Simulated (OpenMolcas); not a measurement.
# A workflow on PH3 (phosphine)

We compute the energy (HF/ANO-R0), then a single-point energy (CASSCF(2,2)/ANO-R1), then the energy along one coordinate (CASPT2(2,2)/ANO-R1), then the energy along one coordinate (SC-NEVPT2(2,2)/ANO-R1), then the energy along one coordinate (MC-PDFT[tPBE](2,2)/ANO-R1) of PH3 (phosphine). 

The calculation is run with OpenMolcas 26.06.

**1. The molecule**

PH3 has 4 atoms, charge 0, and is taken as a singlet. SMILES: `P`. Geometry: relaxed at PBE0-D4/def2-TZVP.

Bond lengths: P1–H2 1.420 Å, P1–H3 1.420 Å, P1–H4 1.420 Å. Angles: H2–P1–H3 93.1°, H2–P1–H4 93.1°, H3–P1–H4 93.1°.

**2. A single-point energy at HF/ANO-R0 (sfX2C) (run 1)**

Input file geom.xyz:

```xyz
4

P      0.346000    -0.326500    -0.332800
H      0.630900    -0.034000     1.027000
H     -1.005500    -0.663000    -0.057200
H      0.028700     1.023500    -0.636900
```

Input file step1.input:

```
>>> EXPORT MOLCAS_PRINT=2

&GATEWAY
 COORD
 geom.xyz
 BASIS
 ANO-R0
 GROUP
 NoSym

&SEWARD

&SCF
 PRORBITALS
 0

&LOCALISATION
 OCCUPIED
 FREEZE
 PIPEK-MEZEY

&LOCALISATION
 FILEORB
 $Project.LocOrb
 VIRTUAL
 PIPEK-MEZEY
```

Run with:

```
$ export MOLCAS_MEM=1860
$ pymolcas step1.input > step1.log
```

Log:

```text
--- Start Module: gateway ---
[...]
--- Stop Module: gateway /rc=_RC_ALL_IS_WELL_ ---
[...]
      Basis functions           12
[...]
       Convergence after   8 Iterations
[...]
::    Total SCF energy                               -342.9881435716
[...]
      Total spin, S                                     0.0000000000
[...]
      Total electronic charge=   18.000000
      Total            charge=   -0.000000
[...]
      Dipole Moment (debye):
      Origin of the operator (angstrom)=    0.3050   -0.2878   -0.2933
                   X= -5.5068E-01               Y=  5.1979E-01               Z=  5.2952E-01           Total=  9.2402E-01
      Quadrupole Moment (debye*angstrom):
[...]
--- Start Module: localisation ---
[...]
--- Stop Module: localisation /rc=_RC_ALL_IS_WELL_ ---
--- Start Module: localisation ---
[...]
--- Stop Module: localisation /rc=_RC_ALL_IS_WELL_ ---
[...]
```

It took 1.5 s on 1 thread of Intel Xeon 6975P-C (Granite Rapids), shared host; peak memory 0.37 GiB.

**3. The energy at CASSCF(2,2)/ANO-R1 (sfX2C) (run 2)**

geom.xyz is that of step 2.

Input file step2.input:

```
&GATEWAY
 Coord=geom.xyz
 Basis=ANO-R0
 Group=NoSym

&SEWARD

&RASSCF
 FileOrb=$CurrDir/step1.LocOrb
 Alter=2
 1 8 9
 1 10 11
 Spin=1
 Nactel=2 0 0
 Inactive=8
 Ras2=2
 OrbListing=Nothing
>>> COPY $Project.RunFile RUNFIL1
>>> COPY $Project.RasOrb INPORB

&GATEWAY
 Coord=geom.xyz
 Basis=ANO-R1
 Group=NoSym

&SEWARD
>>> COPY $Project.RunFile RUNFIL2

&EXPBAS

&RASSCF
 FileOrb=$Project.ExpOrb
 Spin=1
 Nactel=2 0 0
 Inactive=8
 Ras2=2
 OrbListing=Nothing
```

Run with:

```
$ export MOLCAS_MEM=1860
$ pymolcas step2.input > step2.log
```

Log:

```text
--- Start Module: gateway ---
[...]
--- Stop Module: gateway /rc=_RC_ALL_IS_WELL_ ---
[...]
      Basis functions           12
[...]
      Number of active orbitals                  2
[...]
      Spin quantum number                      0.0
[...]
      Active orbitals                            2
[...]
      Number of CSFs                             3
[...]
      Number of root(s) required                 1
[...]
      Convergence after 13 iterations
[...]
      printout of CI-coefficients larger than  0.05 for root  1
      energy=    -342.997403
      conf/sym  11     Coeff  Weight
             1  20   0.99440 0.98883
             3  02  -0.10570 0.01117
      Natural orbitals and occupation numbers for root  1
      sym 1:   1.977653   0.022347
      ************************************************************************************************************************
      *                                                    Final results                                                     *
[...]
::    RASSCF root number  1 Total energy:   -342.99740269
[...]
      Basis functions           33
[...]
--- Start Module: expbas ---
[...]
--- Stop Module: expbas /rc=_RC_ALL_IS_WELL_ ---
--- Start Module: rasscf ---
[...]
      Convergence after 17 iterations
[...]
      Natural orbitals and occupation numbers for root  1
      sym 1:   1.979333   0.020667
      ************************************************************************************************************************
      *                                                    Final results                                                     *
[...]
::    RASSCF root number  1 Total energy:   -343.31603715
[...]
      Total electronic charge=   18.000000
      Total            charge=   -0.000000
[...]
      Dipole Moment (debye):
      Origin of the operator (angstrom)=    0.3050   -0.2878   -0.2933
                   X= -4.0343E-01               Y=  3.9958E-01               Z=  4.4250E-01           Total=  7.1988E-01
      Quadrupole Moment (debye*angstrom):
[...]
--- Stop Module: rasscf /rc=_RC_ALL_IS_WELL_ ---
[...]
```

Run time: 3.9 s. Hardware: 1 thread of Intel Xeon 6975P-C (Granite Rapids), shared host; peak memory 0.38 GiB.

**4. An energy scan at CASPT2(2,2)/ANO-R1 (sfX2C, ipea shift 0.25 Eh, pt2 variant SS) (run 3)**

Input file step3.input:

```
>>> COPY $CurrDir/step2.RasOrb $Project.RasOrb
>>> ForEach K in (1, 2, 3, 4, 5, 6, 7, 8, 9)
&GATEWAY
Coord=$CurrDir/point$K.xyz
Basis=ANO-R1
Group=NoSym
&SEWARD
&RASSCF
FileOrb=$Project.RasOrb
Spin=1
Nactel=2 0 0
Inactive=8
Ras2=2
OrbListing=Nothing
&CASPT2
Imaginary=0.2
Frozen=5
>>> EndDo
```

Run with:

```
$ export MOLCAS_MEM=1860
$ pymolcas step3.input > step3.log
```

Log:

```text
[...]
      Basis functions           33
[...]
      Number of active orbitals                  2
[...]
      Spin quantum number                      0.0
[...]
      Active orbitals                            2
[...]
      Number of CSFs                             3
[...]
      Number of root(s) required                 1
[...]
      Convergence after 12 iterations
[...]
      Natural orbitals and occupation numbers for root  1
      sym 1:   1.986219   0.013781
      ************************************************************************************************************************
      *                                                    Final results                                                     *
[...]
::    RASSCF root number  1 Total energy:   -343.30426634
[...]
::    CASPT2 Root  1     Total energy:   -343.42592501
[...]
      Convergence after 11 iterations
[...]
      Natural orbitals and occupation numbers for root  1
      sym 1:   1.979320   0.020680
      ************************************************************************************************************************
      *                                                    Final results                                                     *
[...]
      Convergence after 12 iterations
[...]
      Natural orbitals and occupation numbers for root  1
      sym 1:   1.755476   0.244524
      ************************************************************************************************************************
      *                                                    Final results                                                     *
[...]
      Convergence after 12 iterations
[...]
      Natural orbitals and occupation numbers for root  1
      sym 1:   1.538296   0.461704
      ************************************************************************************************************************
      *                                                    Final results                                                     *
[...]
      Convergence after 11 iterations
[...]
      Natural orbitals and occupation numbers for root  1
      sym 1:   1.282850   0.717150
      ************************************************************************************************************************
      *                                                    Final results                                                     *
[...]
::    RASSCF root number  1 Total energy:   -343.19458149
[...]
::    CASPT2 Root  1     Total energy:   -343.30649454
[...]
      Convergence after 12 iterations
[...]
::    RASSCF root number  1 Total energy:   -343.19149684
[...]
::    CASPT2 Root  1     Total energy:   -343.30306204
[...]
```

It took 17 s on 1 thread of Intel Xeon 6975P-C (Granite Rapids), shared host; peak memory 0.38 GiB.

The scan, from its lowest point:

| H2–P1 (Å) | energy (kJ/mol) |
| --- | --- |
| 1.278 | 28.3 |
| 1.420 | 0.0 |
| 1.562 | 15.1 |
| 1.775 | 72.5 |
| 2.059 | 161.5 |
| 2.414 | 250.5 |
| 2.840 | 311.7 |
| 3.407 | 341.9 |
| 4.259 | 350.9 |

**5. An energy scan at SC-NEVPT2(2,2)/ANO-R1 (sfX2C, pt2 variant SC-NEVPT2) (run 4)**

Input file step4.inp:

```
>>> COPY $CurrDir/step2.RasOrb $Project.RasOrb
>>> ForEach K in (1, 2, 3, 4, 5, 6, 7, 8, 9)

&GATEWAY
  COORD = $CurrDir/point$K.xyz
  BASIS = ANO-R1
  GROUP = NoSym

&SEWARD

&RASSCF
  FILEORB = $Project.RasOrb
  SPIN = 1
  NACTEL = 2 0 0
  INACTIVE = 8
  RAS2 = 2
  ORBLISTING = Nothing

&CASPT2
  SC-NEVPT2
  FROZEN = 5
>>> EndDo
```

Run with:

```
$ export MOLCAS_MEM=1860
$ pymolcas step4.inp > step4.log
```

Log:

```text
[...]
      Basis functions           33
[...]
      Number of active orbitals                  2
[...]
      Spin quantum number                      0.0
[...]
      Active orbitals                            2
[...]
      Number of CSFs                             3
[...]
      Number of root(s) required                 1
[...]
      Convergence after 12 iterations
[...]
      printout of CI-coefficients larger than  0.05 for root  1
      energy=    -343.304266
      conf/sym  11     Coeff  Weight
             1  20   0.99655 0.99311
             3  02  -0.08301 0.00689
      Natural orbitals and occupation numbers for root  1
      sym 1:   1.986219   0.013781
      ************************************************************************************************************************
      *                                                    Final results                                                     *
[...]
::    RASSCF root number  1 Total energy:   -343.30426634
[...]
      E2 (Variational):          -0.1165666407
[...]
::    SC-NEVPT2 Root  1     Total energy:   -343.42079864
[...]
      Convergence after 11 iterations
[...]
      Natural orbitals and occupation numbers for root  1
      sym 1:   1.979320   0.020680
      ************************************************************************************************************************
      *                                                    Final results                                                     *
[...]
      Convergence after 12 iterations
[...]
      Natural orbitals and occupation numbers for root  1
      sym 1:   1.755476   0.244524
      ************************************************************************************************************************
      *                                                    Final results                                                     *
[...]
      Convergence after 12 iterations
[...]
      Natural orbitals and occupation numbers for root  1
      sym 1:   1.538296   0.461704
      ************************************************************************************************************************
      *                                                    Final results                                                     *
[...]
      Convergence after 11 iterations
[...]
::    RASSCF root number  1 Total energy:   -343.19458149
[...]
::    SC-NEVPT2 Root  1     Total energy:   -343.30610959
[...]
      Convergence after 12 iterations
[...]
::    RASSCF root number  1 Total energy:   -343.19149684
[...]
      E2 (Variational):          -0.1112346762
[...]
      Reference weight:           0.94655
[...]
::    SC-NEVPT2 Root  1     Total energy:   -343.30273152
[...]
```

It took 18 s on 1 thread of Intel Xeon 6975P-C (Granite Rapids), shared host; peak memory 0.38 GiB.

The scan, from its lowest point:

| H2–P1 (Å) | energy (kJ/mol) |
| --- | --- |
| 1.278 | 30.8 |
| 1.420 | 0.0 |
| 1.562 | 13.0 |
| 1.775 | 67.9 |
| 2.059 | 154.7 |
| 2.414 | 242.1 |
| 2.840 | 302.3 |
| 3.407 | 331.9 |
| 4.259 | 340.8 |

**6. The energy along one coordinate at MC-PDFT[tPBE](2,2)/ANO-R1 (sfX2C) (run 5)**

Input file step5.inp:

```
>>> COPY $CurrDir/step2.RasOrb $Project.RasOrb
>>> ForEach K in (1, 2, 3, 4, 5, 6, 7, 8, 9)
&gateway
coord=$CurrDir/point$K.xyz
basis=ANO-R1
group=NoSym
&seward
&rasscf
fileorb=$Project.RasOrb
spin=1
nactel=2 0 0
inactive=8
ras2=2
orblisting=Nothing
&mcpdft
ksdft=T:PBE
>>> EndDo
```

Run with:

```
$ export MOLCAS_MEM=1860
$ pymolcas step5.inp > step5.log
```

Log:

```text
--- Start Module: gateway ---
[...]
      Basis functions           33
[...]
      Number of active orbitals                  2
[...]
      Spin quantum number                      0.0
[...]
      Active orbitals                            2
[...]
      Number of CSFs                             3
[...]
      Number of root(s) required                 1
[...]
      Convergence after 12 iterations
[...]
      printout of CI-coefficients larger than  0.05 for root  1
      energy=    -343.304266
      conf/sym  11     Coeff  Weight
             1  20   0.99655 0.99311
             3  02  -0.08301 0.00689
      Natural orbitals and occupation numbers for root  1
      sym 1:   1.986219   0.013781
      ************************************************************************************************************************
      *                                                    Final results                                                     *
[...]
::    RASSCF root number  1 Total energy:   -343.30426634
[...]
::    MCPDFT root number  1 Total energy:   -343.78883661
[...]
      Convergence after 11 iterations
[...]
      Natural orbitals and occupation numbers for root  1
      sym 1:   1.979320   0.020680
      ************************************************************************************************************************
      *                                                    Final results                                                     *
[...]
      Convergence after 12 iterations
[...]
      Natural orbitals and occupation numbers for root  1
      sym 1:   1.755476   0.244524
      ************************************************************************************************************************
      *                                                    Final results                                                     *
[...]
      Convergence after 12 iterations
[...]
      Natural orbitals and occupation numbers for root  1
      sym 1:   1.538296   0.461704
      ************************************************************************************************************************
      *                                                    Final results                                                     *
[...]
      Convergence after 11 iterations
[...]
::    RASSCF root number  1 Total energy:   -343.19458149
[...]
::    MCPDFT root number  1 Total energy:   -343.66357990
[...]
      Convergence after 12 iterations
[...]
::    RASSCF root number  1 Total energy:   -343.19149684
[...]
      Total electronic charge=   18.000000
      Total            charge=   -0.000000
[...]
::    MCPDFT root number  1 Total energy:   -343.66022760
[...]
```

Wall time 19 s (1 thread of Intel Xeon 6975P-C (Granite Rapids), shared host); peak memory 0.38 GiB.

The scan, from its lowest point:

| H2–P1 (Å) | energy (kJ/mol) |
| --- | --- |
| 1.278 | 30.7 |
| 1.420 | 0.0 |
| 1.562 | 12.7 |
| 1.775 | 68.0 |
| 2.059 | 157.8 |
| 2.414 | 253.4 |
| 2.840 | 324.1 |
| 3.407 | 359.6 |
| 4.259 | 368.4 |

**7. What came out**

```
                                                   quantity          value
                             run 1, HF/ANO-R0: total energy  -342.98814 Eh
                            run 1, HF/ANO-R0: dipole moment         0.92 D
                              run 1, HF/ANO-R0: HOMO energy      -11.70 eV
                              run 1, HF/ANO-R0: LUMO energy        2.99 eV
                            run 1, HF/ANO-R0: HOMO–LUMO gap       14.69 eV
                    run 2, CASSCF(2,2)/ANO-R1: total energy  -343.31604 Eh
  run 2, CASSCF(2,2)/ANO-R1: dipole moment (CASSCF density)         0.72 D
       run 3, CASPT2(2,2)/ANO-R1: lowest energy of the scan  -343.43671 Eh
    run 4, SC-NEVPT2(2,2)/ANO-R1: lowest energy of the scan  -343.43252 Eh
run 5, MC-PDFT[tPBE](2,2)/ANO-R1: lowest energy of the scan  -343.80053 Eh
```

Mulliken charges (run 2, CASSCF(2,2)/ANO-R1) run from -0.15 on P1 to +0.06 on H2.
